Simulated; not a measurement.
The gradient vanishes at this geometry of SiH4 (point group D4h).

```xyz
5

Si     0.0000     0.0000     0.0000
H      1.5524     0.0000     0.0000
H      0.0000     1.5524     0.0000
H     -1.5524     0.0000     0.0000
H      0.0000    -1.5524     0.0000
```
Charge 0, spin multiplicity 1.

**Question.** Minimum or saddle, according to PBE-D3(BJ)/def2-TZVP, restricted?

**Answer.** First-order saddle, 2882i cm⁻¹. Harmonic wavenumbers (cm⁻¹): 2882i, 957, 1141, 1141, 1388, 1707, 1859, 1859, 1934. The lowest imaginary mode moves mainly H2, H3, H4, H5. Stepping along it and relaxing lowers the energy by 366.7 kJ/mol: the bonds are kept, in a shape that is tetrahedral (that point against this one: H–Si 1.49 against 1.55 Å; sorted bond angles differing by up to 70°), and the point group is then Td (minimum). The finite-difference Hessian keeps the D3 coordination weights fixed. An imaginary wavenumber this large can signal a low-lying excited state that mixes in along the mode; the restricted solution at the planar point is itself a minimum in the mean-field stability check.
